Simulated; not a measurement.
# Molecular dynamics of C2H2O

input.yaml

```yaml
crystal:
  periodic: [false, false, false]
  atoms:
    - { symbol: C, position_ang: [-1.024225, 0.026358, -0.435491] }
    - { symbol: C, position_ang: [0.020193, -0.073094, 0.167378] }
    - { symbol: O, position_ang: [1.11781, -0.199978, 0.866355] }
    - { symbol: H, position_ang: [-1.948503, 0.116254, -0.970685] }
    - { symbol: H, position_ang: [1.884624, 0.056861, 0.330943] }
basis:
  gaussian: { orbitals: def2-SVP }
hamiltonian:
  xc: b3lyp
md:
  timestep: 1.0
  n_steps: 300
  ensemble: nve
  temperature: 500.0
  initial_velocities: maxwell_boltzmann
  seed: 978876
```

Command:

```bash
$ dft run input.yaml --threads 1 --pin off --max-ram 2048MiB --backend cpu --events-out ev --progress --plain --runs-dir out
```

It starts from a relaxed structure.

Output, in part (step lines, the closing report, with atoms numbered from 0):

```
md step     0: t =     0.00 fs  T =   500.0 K  F+E_penalty+E_count = -4147.77425257 eV  E_kin = 0.193890 eV  conserved = -4147.58036257 eV  (22 SCF iters)
md step     1: t =     1.00 fs  T =   462.9 K  F+E_penalty+E_count = -4147.75859131 eV  E_kin = 0.179513 eV  conserved = -4147.57907861 eV  (25 SCF iters)
md step     2: t =     2.00 fs  T =   393.9 K  F+E_penalty+E_count = -4147.73002836 eV  E_kin = 0.152732 eV  conserved = -4147.57729663 eV  (25 SCF iters)
md step     3: t =     3.00 fs  T =   355.3 K  F+E_penalty+E_count = -4147.71503842 eV  E_kin = 0.137783 eV  conserved = -4147.57725573 eV  (24 SCF iters)
md step     4: t =     4.00 fs  T =   349.9 K  F+E_penalty+E_count = -4147.71446065 eV  E_kin = 0.135671 eV  conserved = -4147.57878999 eV  (24 SCF iters)
md step     5: t =     5.00 fs  T =   325.7 K  F+E_penalty+E_count = -4147.70592877 eV  E_kin = 0.126291 eV  conserved = -4147.57963779 eV  (25 SCF iters)
md step     6: t =     6.00 fs  T =   257.5 K  F+E_penalty+E_count = -4147.67799462 eV  E_kin = 0.099853 eV  conserved = -4147.57814112 eV  (24 SCF iters)
md step     7: t =     7.00 fs  T =   194.8 K  F+E_penalty+E_count = -4147.65214782 eV  E_kin = 0.075538 eV  conserved = -4147.57661003 eV  (24 SCF iters)
[... lines left out ...]
md step   297: t =   297.00 fs  T =   239.8 K  F+E_penalty+E_count = -4147.67090963 eV  E_kin = 0.092998 eV  conserved = -4147.57791133 eV  (25 SCF iters)
md step   298: t =   298.00 fs  T =   249.7 K  F+E_penalty+E_count = -4147.67548529 eV  E_kin = 0.096823 eV  conserved = -4147.57866198 eV  (25 SCF iters)
md step   299: t =   299.00 fs  T =   246.4 K  F+E_penalty+E_count = -4147.67430864 eV  E_kin = 0.095542 eV  conserved = -4147.57876654 eV  (25 SCF iters)
md step   300: t =   300.00 fs  T =   227.8 K  F+E_penalty+E_count = -4147.66627203 eV  E_kin = 0.088323 eV  conserved = -4147.57794862 eV  (24 SCF iters)
Total energy: -4147.66642525 eV, -152.4239297388 hartree
Atom 0 at    -1.028740     0.011174    -0.424250 Å, force     1.881343    -0.076066     0.830309 eV/Å
Atom 1 at     0.068233    -0.046573     0.110443 Å, force    -2.201397     0.041929    -0.505193 eV/Å
Atom 2 at     1.099360    -0.236967     0.858508 Å, force     0.876462    -0.298838     0.271286 eV/Å
Atom 3 at    -2.028770     0.153278    -0.706570 Å, force    -0.897708     0.104134    -0.590309 eV/Å
Atom 4 at     1.739098     0.471836     0.735862 Å, force     0.341301     0.228841    -0.006092 eV/Å
Dipole moment:     0.276476     0.279827     0.032132 e Å
```

The steps, from the saved trajectory:

| time (fs) | T (K) | potential energy less start (eV) | conserved less start (meV/atom) |
| --- | --- | --- | --- |
| 0.0 | 500 | 0.000 | 0.00 |
| 10.0 | 172 | 0.129 | 0.34 |
| 20.0 | 138 | 0.143 | 0.51 |
| 30.0 | 389 | 0.045 | 0.32 |
| 40.0 | 186 | 0.125 | 0.56 |
| 50.0 | 219 | 0.113 | 0.74 |
| 60.0 | 295 | 0.081 | 0.36 |
| 70.0 | 131 | 0.146 | 0.45 |
| 80.0 | 333 | 0.067 | 0.43 |
| 90.0 | 368 | 0.052 | 0.20 |
| 100.0 | 91 | 0.160 | 0.27 |
| 110.0 | 296 | 0.081 | 0.33 |
| 120.0 | 354 | 0.059 | 0.53 |
| 130.0 | 132 | 0.145 | 0.58 |
| 140.0 | 268 | 0.092 | 0.46 |
| 150.0 | 259 | 0.096 | 0.54 |
| 160.0 | 179 | 0.126 | 0.38 |
| 170.0 | 386 | 0.044 | 0.05 |
| 180.0 | 256 | 0.097 | 0.50 |
| 190.0 | 102 | 0.156 | 0.43 |
| 200.0 | 357 | 0.057 | 0.22 |
| 210.0 | 304 | 0.079 | 0.69 |
| 220.0 | 94 | 0.161 | 0.67 |
| 230.0 | 268 | 0.092 | 0.31 |
| 240.0 | 294 | 0.082 | 0.46 |
| 250.0 | 210 | 0.115 | 0.43 |
| 260.0 | 358 | 0.055 | 0.03 |
| 270.0 | 215 | 0.112 | 0.26 |
| 280.0 | 180 | 0.127 | 0.50 |
| 290.0 | 398 | 0.041 | 0.38 |
| 300.0 | 228 | 0.108 | 0.48 |

The run went to its last step. The conserved energy stayed within 0.78 meV per atom of its start (net change 0.48 meV per atom), so the integration is sound. The temperature averaged 0.51 of the 500 K drawn at the start: a run that starts near a minimum puts about half its kinetic energy into the potential. A run of 0.3 ps of so small a system gives no equilibrium averages.

The same pairs are bonded in the first frame and the last. Pairs count as bonded within 1.25 times the sum of covalent radii (0.12 Å more for H–H).

Last frame:

```xyz
5
Properties=species:S:1:pos:R:3
C -1.029 0.011 -0.424
C 0.068 -0.047 0.110
O 1.099 -0.237 0.859
H -2.029 0.153 -0.707
H 1.739 0.472 0.736
```

The run took 4.1 min on 1 CPU thread of a shared host.
